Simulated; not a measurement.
System: C$_{4}$H$_{3}$O, net charge 0, doublet state. SMILES: c1o[c]cc1
Coordinates optimised at B3LYP-D3(BJ)/def2-TZVP:
```
C
C 1 1.3541
H 2 1.0744 1 134.70
H 1 1.0774 2 126.30 3 0.00
O 2 1.3837 3 115.79 1 -180.00
C 5 1.3270 2 105.68 3 180.00
C 6 1.3513 5 114.05 2 0.00
H 7 1.0745 6 128.18 5 -180.00
```
Charge 0, spin multiplicity 2.

Wanted: atomisation energy, in kcal/mol. Set-up: atomisation electronic, to ground-state atoms; UHF or UKS for open shells; no spin-orbit coupling; non-relativistic; dispersion terms only where a functional's name holds one; 6-311+G** with 5d. First-principles rows: single points at B3LYP-D3(BJ) geometries.

```tsv
species	coefficient	E at B3LYP/6-311+G**, Eh	E at wB97X-V/def2-TZVPD, Eh
[c]1ccco1	-1	-229.38610	-229.33937
C atom	+4	-37.85727	-37.84665
H atom	+3	-0.50216	-0.50049
O atom	+1	-75.08988	-75.06921
```

 1 Eh = 627.5095 kcal/mol.

Question: Compute it at each level from the table.

Answer: 
- B3LYP/6-311+G**: the sum of coefficient times E is 1.36066 Eh, or 853.83 kcal/mol. Result: 853.8 kcal/mol.
- wB97X-V/def2-TZVPD: the sum of coefficient times E is 1.38209 Eh, or 867.27 kcal/mol. Result: 867.3 kcal/mol.
